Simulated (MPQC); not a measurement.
# O2 (oxygen): ROSPZ81/MINI (Huzinaga)

What is the vertical electron affinity of O2 (oxygen) at ROSPZ81/MINI (Huzinaga)? 

Program for the calculation: MPQC 2.3.1.

4 further runs of the same task are left out: 1 that didn't finish, 3 set aside as unsound or not needed.

### Step 1. The system as given

The species is O2 (2 atoms), meant as a triplet with charge 0. As SMILES, `O=O`. The coordinates come from a GFN2-xTB relaxation.

Bond lengths: O1–O2 1.210 Å.

### Step 2. A single-point energy at ROSPZ81/MINI (Huzinaga)

File mol.in:

```
% O2
molecule<Molecule>: (
    symmetry = auto
    unit = bohr
    { atoms geometry } = {
        O  [ 0.97685613  -0.31603780   0.50313958 ]
        O  [ -0.97685613   0.31603780  -0.50313958 ]
    }
)
basis<GaussianBasisSet>: (
    name = "MINI (Huzinaga)"
    molecule = $:molecule
    puream = yes
)
mpqc: (
    checkpoint = no
    savestate = no
    restart = no
    do_energy = yes
    do_gradient = no
    optimize = no
    mole<HSOSKS>: (
        molecule = $:molecule
        basis = $:basis
        total_charge = 0
        multiplicity = 3
        memory = 1000000000
        print_evals = yes
        print_npa = yes
        maxiter = 100
        functional<StdDenFunctional>: ( name = "SPZ81" )
        integrator<RadialAngularIntegrator>: ( grid = fine )
        guess_wavefunction<HSOSHF>: (
            molecule = $:molecule
            total_charge = 0
            multiplicity = 3
            memory = 1000000000
            value_accuracy = 1e-3
            basis<GaussianBasisSet>: (
                name = "STO-3G"
                molecule = $:molecule
            )
        )
    )
)
```

The run is started by

```
$ mpqc mol.in > mol.out
```

Log:

```text
MPQC: Massively Parallel Quantum Chemistry
[...]
      HSOSSCF::init: total charge = 0
[...]
      iter     1 energy = -147.1888725901 delta = 6.95804e-01
[...]
  Integrated electron density error = 0.000249018169
  iter     1 energy = -148.2347366060 delta = 7.30658e-01
  Integrated electron density error = 0.000001304866
  iter     2 energy = -148.2370829012 delta = 1.92757e-02
  Integrated electron density error = 0.000000547689
  iter     3 energy = -148.2370621381 delta = 4.27914e-04
  Integrated electron density error = 0.000000547709
  iter     4 energy = -148.2370621400 delta = 1.34571e-05
  Integrated electron density error = 0.000000547708
  iter     5 energy = -148.2370621400 delta = 3.02389e-06
[...]
  LUMO is     3 B3u =   0.144770
  total scf energy = -148.2370621400
Value of the MolecularEnergy: -148.2370621400
[...]
        symmetry = d2h
[...]
        nbasis = 10
[...]
```

Run time: 0.16 s. Hardware: 1 thread of Arm Neoverse V1, shared host.

### Step 3. The doublet anion at the same level

File job.in:

```
% emacs should use -*- KeyVal -*- mode
molecule<Molecule>: (
    symmetry = auto
    unit = bohr
    { atoms geometry } = {
        O  [ 0.97685613    -0.31603780     0.50313958 ]
        O  [ -0.97685613     0.31603780    -0.50313958 ]
    }
)
basis<GaussianBasisSet>: (
    name = "MINI (Huzinaga)"
    molecule = $:molecule
    puream = yes
)
mpqc: (
    checkpoint = no
    savestate = no
    restart = no
    do_energy = yes
    do_gradient = no
    optimize = no
    mole<HSOSKS>: (
        molecule = $:molecule
        basis = $:basis
        total_charge = -1
        multiplicity = 2
        memory = 1000000000
        print_evals = yes
        print_npa = yes
        maxiter = 100
        functional<StdDenFunctional>: ( name = "SPZ81" )
        integrator<RadialAngularIntegrator>: ( grid = fine )
        guess_wavefunction<HSOSHF>: (
            molecule = $:molecule
            total_charge = -1
            multiplicity = 2
            memory = 1000000000
            value_accuracy = 1e-3
            basis<GaussianBasisSet>: (
                name = "STO-3G"
                molecule = $:molecule
            )
        )
    )
)
```

The run is started by

```
$ mpqc -o job.out job.in
```

Log:

```text
MPQC: Massively Parallel Quantum Chemistry
[...]
      HSOSSCF::init: total charge = -1
[...]
      iter     1 energy = -146.9303605385 delta = 7.48264e-01
[...]
  Integrated electron density error = 0.000271115878
  iter     1 energy = -148.1492491986 delta = 7.84806e-01
  Integrated electron density error = 0.000002445477
  iter     2 energy = -148.1498923075 delta = 5.20542e-03
  Integrated electron density error = 0.000000644022
  iter     3 energy = -148.1498962576 delta = 5.61240e-05
  Integrated electron density error = 0.000000644030
  iter     4 energy = -148.1498962577 delta = 3.06587e-06
[...]
  LUMO is     3 B3u =   0.760770
  total scf energy = -148.1498962577
Value of the MolecularEnergy: -148.1498962577
[...]
        symmetry = d2h
[...]
        nbasis = 10
[...]
```

It took 0.14 s on 1 thread of Arm Neoverse V1, shared host.

### Step 4. What came out

Level: ROSPZ81/MINI (Huzinaga).

| quantity | value |
| --- | --- |
| triplet O2: total energy | -148.23706 Eh |
| doublet anion: total energy | -148.14990 Eh |
| vertical electron affinity (to the doublet anion) | -2.372 eV |

What this shows: The anion lies 2.37 eV (229 kJ/mol) above the neutral: the electron isn't bound at this level, and such a value depends on the basis. Without diffuse functions anions come out too high. In a minimal basis such a difference can be off by several eV, whatever the method.
